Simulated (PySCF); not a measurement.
PySCF job for carbonyl sulfide (COS), SMILES S=C=O, PBE/def2-TZVPD. Geometry: B3LYP-D3(BJ)/def2-TZVP.

```python
import numpy as np
from pyscf import gto, scf, dft, lo
from pyscf.data import radii
from pyscf.prop.polarizability import rks as pol

mol = gto.M(
    atom='''
    O     0.00000000    0.00000000   -1.68048713
    C     0.00000000    0.00000000   -0.52503338
    S     0.00000000    0.00000000    1.03713109
    ''',
    basis='def2-TZVPD',
    charge=0,
    spin=0,
    symmetry=True,
    symmetry_subgroup='C2v',
    max_memory=1600,
    verbose=4,
)
mf = dft.RKS(mol, xc='pbe').density_fit(auxbasis='def2-universal-jkfit')
mf.grids.level = 3
mf.conv_tol = 1e-10
mf.max_cycle = 100
mf.kernel()
mf.analyze()

dm = mf.make_rdm1()
dma, dmb = (dm[0], dm[1]) if dm.ndim == 3 else (dm / 2, dm / 2)
S, Zs, sl = mol.intor('int1e_ovlp'), mol.atom_charges(), mol.aoslice_by_atom()[:, 2:]
def atom_sum(d, blocks=sl):
    return np.array([d[p0:p1].sum() for p0, p1 in blocks])
pop = {'Mulliken': (atom_sum(np.diag(dma @ S)), atom_sum(np.diag(dmb @ S)))}
for name, c in (('lowdin', lo.orth_ao(mol, 'lowdin', pre_orth_ao=None)), ('meta_lowdin', lo.orth_ao(mol, 'meta_lowdin'))):
    c = S @ c
    pop[name] = (atom_sum(np.diag(c.T @ dma @ c)), atom_sum(np.diag(c.T @ dmb @ c)))
orbo = mf.mo_coeff[:, mf.mo_occ > 0]
c = S @ lo.vec_lowdin(lo.iao.iao(mol, orbo), S)
ref = lo.iao.reference_mol(mol).aoslice_by_atom()[:, 2:]
pop['IAO'] = (atom_sum(np.diag(c.T @ dma @ c), ref), atom_sum(np.diag(c.T @ dmb @ c), ref))
for name, (a, b) in pop.items():
    print(name, 'charges', (Zs - a - b).round(4), 'spin', (a - b).round(4))
PS, RS = (dma + dmb) @ S, (dma - dmb) @ S
mayer = np.array([[(PS[a:b, c:d] * PS[c:d, a:b].T + RS[a:b, c:d] * RS[c:d, a:b].T).sum() for c, d in sl] for a, b in sl])
c = S @ lo.orth_ao(mol, 'lowdin', pre_orth_ao=None)
wa, wb = c.T @ dma @ c, c.T @ dmb @ c
wiberg = np.array([[2 * (wa[a:b, e:f]**2 + wb[a:b, e:f]**2).sum() for e, f in sl] for a, b in sl])
for i in range(mol.natm):
    for j in range(i):
        if max(mayer[i, j], wiberg[i, j]) > 0.1:
            print(f'bond order {mol.atom_symbol(j)}{j + 1}-{mol.atom_symbol(i)}{i + 1}: Mayer {mayer[i, j]:.3f}, Wiberg (Lowdin) {wiberg[i, j]:.3f}')
# multipoles about the centre of nuclear charge
Zn = np.array([gto.charge(mol.atom_pure_symbol(i)) for i in range(mol.natm)])
O = Zn @ mol.atom_coords() / Zn.sum()
R = mol.atom_coords() - O
with mol.with_common_orig(O):
    r, rr = mol.intor('int1e_r'), mol.intor('int1e_rr').reshape(3, 3, mol.nao, mol.nao)
dip = (Zs @ R - np.einsum('xij,ij->x', r, dma + dmb)) * 2.541746473
q2 = np.einsum('a,ax,ay->xy', Zs, R, R) - np.einsum('xyij,ij->xy', rr, dma + dmb)
quad = (1.5 * q2 - 0.5 * np.trace(q2) * np.eye(3)) * 1.3450342
print('dipole / D', dip.round(4), 'traceless quadrupole (Buckingham) / D A', quad.round(4))
# charges fitted to the electrostatic potential on shells of 1.4 to 2.0 van der Waals radii
rv = radii.VDW[Zn]
leb = dft.LebedevGrid.MakeAngularGrid(50)[:, :3]
pts = np.vstack([p for s in (1.4, 1.6, 1.8, 2.0) for i in range(mol.natm) for p in [mol.atom_coord(i) + s * rv[i] * leb]
                 for p in [p[(np.linalg.norm(p[:, None] - mol.atom_coords(), axis=2) >= s * rv - 1e-6).all(1)]]])
A = 1 / np.linalg.norm(pts[:, None] - mol.atom_coords(), axis=2)
V = A @ Zs - np.hstack([np.einsum('gij,ij->g', mol.intor('int1e_grids', grids=p), dma + dmb) for p in np.array_split(pts, 40)])
n = mol.natm
esp = np.linalg.solve(np.block([[A.T @ A, np.ones((n, 1))], [np.ones((1, n)), np.zeros((1, 1))]]), np.r_[A.T @ V, mol.charge])[:n]
print('ESP charges', esp.round(4))
p = pol.Polarizability(mf)
p.max_cycle_cphf = 60
try:
    alpha = p.polarizability()
except RuntimeError as err:
    print('polarisability failed:', err)
```

Log of the run:

```
[...]
Extra cycle  E= -511.318437807485  delta_E= 3.52e-12  |g|= 3.39e-06  |ddm|= 2.8e-06
converged SCF energy = -511.318437807485
**** SCF Summaries ****
Total Energy =                        -511.318437807484656
Nuclear Repulsion Energy =              79.427057079438811
One-electron Energy =                 -861.594110909665915
Two-electron Energy =                  270.848616022742476
Two-electron Coulomb Energy =          310.212437673424745
DFT Exchange-Correlation Energy =      -39.363821650682240
HOMO-LUMO gap [eV] =                     5.550989056346631
Wave-function symmetry = A1
occupancy for each irrep:     A1   A2   B1   B2
                               9    0    3    3
**** MO energy ****
MO #1 (A1 #1), energy= -88.0806106030559 occ= 2
MO #2 (A1 #2), energy= -18.8338397653365 occ= 2
MO #3 (A1 #3), energy= -10.031877276749 occ= 2
MO #4 (A1 #4), energy= -7.70757318987468 occ= 2
MO #5 (A1 #5), energy= -5.72919303437351 occ= 2
MO #6 (B1 #1), energy= -5.72248125849998 occ= 2
MO #7 (B2 #1), energy= -5.72248125849996 occ= 2
MO #8 (A1 #6), energy= -1.05355630429661 occ= 2
MO #9 (A1 #7), energy= -0.753910163766371 occ= 2
MO #10 (A1 #8), energy= -0.494390722592314 occ= 2
MO #11 (B1 #2), energy= -0.43245467736247 occ= 2
MO #12 (B2 #2), energy= -0.43245467736247 occ= 2
MO #13 (A1 #9), energy= -0.428004825927502 occ= 2
MO #14 (B1 #3), energy= -0.27473815524724 occ= 2
MO #15 (B2 #3), energy= -0.274738155247233 occ= 2
MO #16 (B1 #4), energy= -0.0707430683278556 occ= 0
MO #17 (B2 #4), energy= -0.0707430683278538 occ= 0
MO #18 (A1 #10), energy= -0.0205960999715051 occ= 0
MO #19 (A1 #11), energy= 0.00963306036434929 occ= 0
MO #20 (B1 #5), energy= 0.0336850684462 occ= 0
MO #21 (B2 #5), energy= 0.0336850684462036 occ= 0
MO #22 (A1 #12), energy= 0.0339452965777468 occ= 0
MO #23 (A1 #13), energy= 0.0696243992812893 occ= 0
MO #24 (B1 #6), energy= 0.0822966931217284 occ= 0
MO #25 (B2 #6), energy= 0.0822966931217284 occ= 0
MO #26 (A2 #1), energy= 0.103167765113701 occ= 0
MO #27 (A1 #14), energy= 0.10316787383599 occ= 0
MO #28 (A1 #15), energy= 0.128314450731274 occ= 0
MO #29 (A1 #16), energy= 0.159555009911472 occ= 0
MO #30 (B1 #7), energy= 0.190665272502487 occ= 0
MO #31 (B2 #7), energy= 0.190665272502475 occ= 0
MO #32 (A1 #17), energy= 0.226355887754539 occ= 0
MO #33 (A2 #2), energy= 0.230873764671272 occ= 0
MO #34 (A1 #18), energy= 0.230873828172871 occ= 0
MO #35 (B1 #8), energy= 0.292935075802776 occ= 0
MO #36 (B2 #8), energy= 0.292935075802767 occ= 0
MO #37 (A1 #19), energy= 0.29376843434482 occ= 0
MO #38 (B1 #9), energy= 0.325120863292627 occ= 0
MO #39 (B2 #9), energy= 0.325120863292627 occ= 0
MO #40 (A1 #20), energy= 0.374341103474277 occ= 0
MO #41 (B1 #10), energy= 0.39532607597274 occ= 0
MO #42 (B2 #10), energy= 0.395326075972742 occ= 0
MO #43 (A1 #21), energy= 0.397853038898847 occ= 0
MO #44 (A2 #3), energy= 0.420332477414341 occ= 0
MO #45 (A1 #22), energy= 0.42033264381068 occ= 0
MO #46 (A1 #23), energy= 0.428832387304198 occ= 0
MO #47 (A2 #4), energy= 0.479896529538616 occ= 0
MO #48 (A1 #24), energy= 0.479896771482501 occ= 0
MO #49 (B1 #11), energy= 0.498335914412557 occ= 0
MO #50 (B2 #11), energy= 0.498335914412571 occ= 0
MO #51 (A1 #25), energy= 0.628167230596376 occ= 0
MO #52 (A1 #26), energy= 0.649598548340035 occ= 0
MO #53 (B1 #12), energy= 0.651343451380473 occ= 0
MO #54 (B2 #12), energy= 0.651343451380425 occ= 0
MO #55 (A2 #5), energy= 0.777879899680993 occ= 0
MO #56 (A1 #27), energy= 0.777879927671413 occ= 0
MO #57 (A1 #28), energy= 0.781499875588197 occ= 0
MO #58 (B1 #13), energy= 0.852374522227643 occ= 0
MO #59 (B2 #13), energy= 0.852374522227653 occ= 0
MO #60 (A1 #29), energy= 0.890327273451888 occ= 0
MO #61 (A1 #30), energy= 1.02907248116377 occ= 0
MO #62 (A1 #31), energy= 1.09698255172656 occ= 0
MO #63 (B1 #14), energy= 1.10616600643633 occ= 0
MO #64 (B2 #14), energy= 1.10616600643635 occ= 0
MO #65 (A1 #32), energy= 1.3510932390026 occ= 0
MO #66 (B1 #15), energy= 1.48572990979983 occ= 0
MO #67 (B2 #15), energy= 1.48572990979983 occ= 0
MO #68 (A2 #6), energy= 1.50347755728777 occ= 0
MO #69 (A1 #33), energy= 1.503479472814 occ= 0
MO #70 (B1 #16), energy= 1.54192221719199 occ= 0
MO #71 (B2 #16), energy= 1.54192221719199 occ= 0
MO #72 (B1 #17), energy= 1.55781784560892 occ= 0
MO #73 (B2 #17), energy= 1.55781784560892 occ= 0
MO #74 (A2 #7), energy= 1.57016321598892 occ= 0
MO #75 (A1 #34), energy= 1.57016349146836 occ= 0
MO #76 (A1 #35), energy= 1.58327023014988 occ= 0
MO #77 (A2 #8), energy= 1.73076812175223 occ= 0
MO #78 (A1 #36), energy= 1.73076832358256 occ= 0
MO #79 (A1 #37), energy= 1.81294004882014 occ= 0
MO #80 (B1 #18), energy= 1.85716846998097 occ= 0
MO #81 (B2 #18), energy= 1.85716846998097 occ= 0
MO #82 (A1 #38), energy= 1.93308653507385 occ= 0
MO #83 (B1 #19), energy= 1.97008737942229 occ= 0
MO #84 (B2 #19), energy= 1.9700873794223 occ= 0
MO #85 (A1 #39), energy= 2.2566126328877 occ= 0
MO #86 (B1 #20), energy= 2.43522743987158 occ= 0
MO #87 (B2 #20), energy= 2.43522743987165 occ= 0
MO #88 (B1 #21), energy= 2.53983510176964 occ= 0
MO #89 (B2 #21), energy= 2.53983510176964 occ= 0
MO #90 (A1 #40), energy= 2.54237295079169 occ= 0
MO #91 (A1 #41), energy= 2.71627592874204 occ= 0
MO #92 (B1 #22), energy= 2.85083494455029 occ= 0
MO #93 (B2 #22), energy= 2.85083494455031 occ= 0
MO #94 (A2 #9), energy= 2.89343493666133 occ= 0
MO #95 (A1 #42), energy= 2.89343514758076 occ= 0
MO #96 (A2 #10), energy= 2.93948719309043 occ= 0
MO #97 (A1 #43), energy= 2.93948795098881 occ= 0
MO #98 (A1 #44), energy= 3.1712894283493 occ= 0
MO #99 (B1 #23), energy= 3.17630842304227 occ= 0
MO #100 (B2 #23), energy= 3.17630842304227 occ= 0
MO #101 (A1 #45), energy= 3.36204131642584 occ= 0
MO #102 (B1 #24), energy= 3.73434783594743 occ= 0
MO #103 (B2 #24), energy= 3.73434783594744 occ= 0
MO #104 (A1 #46), energy= 4.23080572473432 occ= 0
MO #105 (A1 #47), energy= 4.60729830811605 occ= 0
MO #106 (B1 #25), energy= 4.97521392183979 occ= 0
MO #107 (B2 #25), energy= 4.97521392183979 occ= 0
MO #108 (A2 #11), energy= 5.38347500352711 occ= 0
MO #109 (A1 #48), energy= 5.38347722922052 occ= 0
MO #110 (A1 #49), energy= 6.2573067196327 occ= 0
MO #111 (A2 #12), energy= 6.25732713555511 occ= 0
MO #112 (B1 #26), energy= 6.26228081477579 occ= 0
MO #113 (B2 #26), energy= 6.26228081477579 occ= 0
MO #114 (A1 #50), energy= 6.41054566656899 occ= 0
MO #115 (B1 #27), energy= 6.68684827784805 occ= 0
MO #116 (B2 #27), energy= 6.68684827784806 occ= 0
MO #117 (A1 #51), energy= 7.04015288581699 occ= 0
MO #118 (B1 #28), energy= 8.79856426586555 occ= 0
MO #119 (B2 #28), energy= 8.79856426586564 occ= 0
MO #120 (A1 #52), energy= 9.33119502228752 occ= 0
MO #121 (A1 #53), energy= 20.4489759102153 occ= 0
MO #122 (A1 #54), energy= 22.6354036182831 occ= 0
MO #123 (A1 #55), energy= 43.5846574567377 occ= 0
 ** Mulliken pop on meta-lowdin orthogonal AOs  **
 ** Mulliken pop  **
pop of  0 O 1s            1.99993
pop of  0 O 2s            1.65342
pop of  0 O 3s            0.00903
pop of  0 O 4s            0.00079
pop of  0 O 5s            0.00096
pop of  0 O 6s            0.00045
pop of  0 O 2px           1.50777
pop of  0 O 2py           1.50777
pop of  0 O 2pz           1.51227
pop of  0 O 3px           0.00435
pop of  0 O 3py           0.00435
pop of  0 O 3pz           0.00203
pop of  0 O 4px           0.00015
pop of  0 O 4py           0.00015
pop of  0 O 4pz           0.00170
pop of  0 O 5px           0.00003
pop of  0 O 5py           0.00003
pop of  0 O 5pz           0.00023
pop of  0 O 3dxy          0.00000
pop of  0 O 3dyz          0.00311
pop of  0 O 3dz^2         0.01209
pop of  0 O 3dxz          0.00311
pop of  0 O 3dx2-y2       0.00000
pop of  0 O 4dxy          0.00000
pop of  0 O 4dyz          0.00001
pop of  0 O 4dz^2         0.00201
pop of  0 O 4dxz          0.00001
pop of  0 O 4dx2-y2       0.00000
pop of  0 O 5dxy          0.00000
pop of  0 O 5dyz          0.00062
pop of  0 O 5dz^2         0.00028
pop of  0 O 5dxz          0.00062
pop of  0 O 5dx2-y2       0.00000
pop of  0 O 4f-3          0.00000
pop of  0 O 4f-2          0.00000
pop of  0 O 4f-1          0.00024
pop of  0 O 4f+0          0.00095
pop of  0 O 4f+1          0.00024
pop of  0 O 4f+2          0.00000
pop of  0 O 4f+3          0.00000
pop of  1 C 1s            1.99985
pop of  1 C 2s            0.95041
pop of  1 C 3s            0.01239
pop of  1 C 4s            0.00145
pop of  1 C 5s            0.00035
pop of  1 C 6s            0.00018
pop of  1 C 2px           0.88615
pop of  1 C 2py           0.88615
pop of  1 C 2pz           0.97982
pop of  1 C 3px           0.00379
pop of  1 C 3py           0.00379
pop of  1 C 3pz           0.01292
pop of  1 C 4px           0.00036
pop of  1 C 4py           0.00036
pop of  1 C 4pz           0.00260
pop of  1 C 3dxy          0.00000
pop of  1 C 3dyz          0.00582
pop of  1 C 3dz^2         0.00470
pop of  1 C 3dxz          0.00582
pop of  1 C 3dx2-y2       0.00000
pop of  1 C 4dxy          0.00000
pop of  1 C 4dyz          0.00089
pop of  1 C 4dz^2         0.00019
pop of  1 C 4dxz          0.00089
pop of  1 C 4dx2-y2       0.00000
pop of  1 C 5dxy          0.00000
pop of  1 C 5dyz          0.00008
pop of  1 C 5dz^2         0.00023
pop of  1 C 5dxz          0.00008
pop of  1 C 5dx2-y2       0.00000
pop of  1 C 4f-3          0.00000
pop of  1 C 4f-2          0.00000
pop of  1 C 4f-1          0.00212
pop of  1 C 4f+0          0.00577
pop of  1 C 4f+1          0.00212
pop of  1 C 4f+2          0.00000
pop of  1 C 4f+3          0.00000
pop of  2 S 1s            1.99999
pop of  2 S 2s            1.99960
pop of  2 S 3s            1.75651
pop of  2 S 4s            0.00655
pop of  2 S 5s            0.00167
pop of  2 S 6s            0.00098
pop of  2 S 2px           1.99985
pop of  2 S 2py           1.99985
pop of  2 S 2pz           1.99980
pop of  2 S 3px           1.57407
pop of  2 S 3py           1.57407
pop of  2 S 3pz           1.04317
pop of  2 S 4px           0.00297
pop of  2 S 4py           0.00297
pop of  2 S 4pz           0.00679
pop of  2 S 5px           0.00007
pop of  2 S 5py           0.00007
pop of  2 S 5pz           0.00338
pop of  2 S 6px           0.00004
pop of  2 S 6py           0.00004
pop of  2 S 6pz           0.00015
pop of  2 S 7px           0.00003
pop of  2 S 7py           0.00003
pop of  2 S 7pz           0.00002
pop of  2 S 3dxy          0.00000
pop of  2 S 3dyz          0.00607
pop of  2 S 3dz^2         0.01142
pop of  2 S 3dxz          0.00607
pop of  2 S 3dx2-y2       0.00000
pop of  2 S 4dxy          0.00000
pop of  2 S 4dyz          0.00078
pop of  2 S 4dz^2         0.00031
pop of  2 S 4dxz          0.00078
pop of  2 S 4dx2-y2       0.00000
pop of  2 S 5dxy          0.00000
pop of  2 S 5dyz          0.00012
pop of  2 S 5dz^2         0.00203
pop of  2 S 5dxz          0.00012
pop of  2 S 5dx2-y2       0.00000
pop of  2 S 4f-3          0.00000
pop of  2 S 4f-2          0.00000
pop of  2 S 4f-1          0.00050
pop of  2 S 4f+0          0.00061
pop of  2 S 4f+1          0.00050
pop of  2 S 4f+2          0.00000
pop of  2 S 4f+3          0.00000
 [note: PySCF takes these on meta-Lowdin orbitals]
 ** Mulliken atomic charges  **
charge of    0O =     -0.22871
charge of    1C =      0.23067
charge of    2S =     -0.00197
Dipole moment(X, Y, Z, Debye):  0.00000,  0.00000,  0.70743
Mulliken charges [-0.2026  0.5358 -0.3332] spin [0. 0. 0.]
lowdin charges [ 0.1246 -0.9     0.7754] spin [0. 0. 0.]
meta_lowdin charges [-0.2287  0.2307 -0.002 ] spin [0. 0. 0.]
IAO charges [-0.2428  0.2045  0.0383] spin [0. 0. 0.]
bond order O1-C2: Mayer 2.062, Wiberg (Lowdin) 3.257
bond order O1-S3: Mayer 0.361, Wiberg (Lowdin) 0.669
bond order C2-S3: Mayer 1.767, Wiberg (Lowdin) 3.050
dipole / D [0.     0.     0.7074] traceless quadrupole (Buckingham) / D A [[ 0.462  0.     0.   ]
 [ 0.     0.462  0.   ]
 [ 0.     0.    -0.924]]
ESP charges [-0.1486  0.1829 -0.0343]
Isotropic polarizability 34.7014861189
Polarizability anisotropy 25.2420431478
```

Self-consistency was reached.
